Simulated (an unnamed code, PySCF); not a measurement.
Wanted: the gas-phase enthalpy of formation of CCCCF at 298 K. Reaction (SMILES): CCCCF + 3 C (CH4) -> 3 CC (C2H6) [ethane] + CF (CH3F) [fluoromethane]; bond separation energy.

Geometries: B3LYP-D3(BJ)/def2-TZVP minima from the unnamed code, one conformer each, not searched for the lowest. Cores are frozen in the correlated levels unless marked. UHF or UKS for open shells. No spin-orbit coupling. Non-relativistic. Basis-set limits of correlation are two-point, X^-3; Hartree-Fock from the larger set. The bracket is a focal-point correction in the basis named. Thermal terms are rigid-rotor harmonic-oscillator values from B3LYP-D3(BJ) frequencies (unnamed code or PySCF) at 298.15 K and 1 atm. 1 Eh = 627.5095 kcal/mol. PBE is always shown; the other two functionals were drawn at random. The atomisation route leaves out scalar relativity and anharmonic zero-point terms, the atoms' spin-orbit terms, and in the frozen-core level the core correlation. Atomic data: G2/97 table in ASE.

Tabulated enthalpies of formation of the partners: C (CH4) -17.8 kcal/mol, ATcT 1.112; CC (C2H6) -20.0 kcal/mol, ATcT 1.112; CF (CH3F) -56.5 kcal/mol, ATcT 1.112.

```json
[
 {"level": "PBE/def2-TZVPD (unnamed code)", "computed ΔH of the reaction (kcal/mol)": "9.8", "ΔHf by atomisation and measured atoms (kcal/mol)": "-92.2"},
 {"level": "wB97M-V/def2-TZVPD (unnamed code)", "computed ΔH of the reaction (kcal/mol)": "11.4", "ΔHf by atomisation and measured atoms (kcal/mol)": "-75.3"},
 {"level": "wB97X-V/def2-TZVPD (unnamed code)", "computed ΔH of the reaction (kcal/mol)": "11.0", "ΔHf by atomisation and measured atoms (kcal/mol)": "-74.8"},
 {"level": "RI-MP2/CBS(cc-pVTZ,cc-pVQZ)+[CCSD(T)-MP2]/cc-pVTZ (unnamed code)", "computed ΔH of the reaction (kcal/mol)": "11.7", "ΔHf by atomisation and measured atoms (kcal/mol)": "-74.8"}
]
```

### Question
Derive ΔHf from the reaction at each level, and compare how far the levels part by the two routes.

### Answer

The partners sum to -63.1 kcal/mol (products minus other reactants), so ΔHf = (-63.1 - ΔH):
- PBE/def2-TZVPD: -72.9
- wB97M-V/def2-TZVPD: -74.5
- wB97X-V/def2-TZVPD: -74.1
- RI-MP2/CBS(cc-pVTZ,cc-pVQZ)+[CCSD(T)-MP2]/cc-pVTZ: -74.8
All levels span 1.9 kcal/mol by the reaction and 17.4 by atomisation; without PBE they span 0.7 and 0.5. The target has no sound value in the tables used.
